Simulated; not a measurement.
This script makes the interaction energy of a dimer with the counterpoise correction of C2H2O, SMILES C=C=O with the program through its Python package.

The script, `dimer_c2h2o.py`:
```python
'''Interaction energy of two C2H2O molecules, with the counterpoise correction.'''

import dft

FIRST = [
    ('C', (-0.341, 0.253, -0.2377)),
    ('C', (0.5064, -0.4052, 0.365)),
    ('O', (1.2929, -1.0356, 0.9098)),
    ('H', (-1.1721, -0.1777, -0.6994)),
    ('H', (-0.2863, 1.3653, -0.3376)),
]
SECOND = [
    ('C', (-1.2822, 1.0456, -4.0262)),
    ('C', (-1.8893, 1.1934, -2.966)),
    ('O', (-2.4736, 1.3198, -1.9885)),
    ('H', (-1.7456, 1.1071, -4.9595)),
    ('H', (-0.1853, 0.8338, -4.0722)),
]

def energy(atoms, ghosts=()):
    molecule = dft.Crystal.molecule()
    for symbol, xyz in atoms:
        molecule = molecule.atom(symbol, xyz)
    calc = (
        molecule.calculation()
        .basis(gaussian='def2-SVP')  # the orbital basis, by name
        .functional('PBE')
    )
    deck = calc.input()
    if ghosts:
        deck = deck.set(dft.key.basis.gaussian.ghost_atoms, [{'symbol': s, 'position_ang': list(xyz)} for s, xyz in ghosts])
    return dft.Session.from_dict(deck).plan().execute().report['free_energy_ev']


def main() -> None:
    # ghost atoms carry the functions of the partner
    both = energy(FIRST + SECOND)
    alone = energy(FIRST) + energy(SECOND)
    ghosted = energy(FIRST, SECOND) + energy(SECOND, FIRST)
    print(f'dimer {both:.6f} eV')
    print(f'interaction, uncorrected   {(both - alone):8.3f} eV')
    print(f'interaction, counterpoise  {(both - ghosted):8.3f} eV')
    print(f'basis-set superposition    {(alone - ghosted):8.3f} eV')


if __name__ == '__main__':
    main()
```

How large is the interaction at this pose, and how much of it is basis-set superposition?

Uncorrected it is -0.001 eV, with the counterpoise correction 0.039 eV; the difference, 0.04 eV, is the superposition error. The sign changes with the correction, so this basis doesn't settle it.

The run itself:

```console
$ python dimer_c2h2o.py
dimer -8288.443043 eV
interaction, uncorrected     -0.001 eV
interaction, counterpoise     0.039 eV
basis-set superposition       0.039 eV
```

Total energies depend on the basis set; only differences at equal settings carry meaning. The dimer is a generated trial pose of unrelaxed monomers, not a minimum, so the figure is no binding energy, and the basis set is small. This level lacks the dispersion part of the attraction (electrostatics and induction are there), which can decide the sign where the interaction is weak. Hardware and time: 7.4 s on 1 thread of Arm Neoverse V1, with other jobs on the host, peak memory 0.18 GiB.
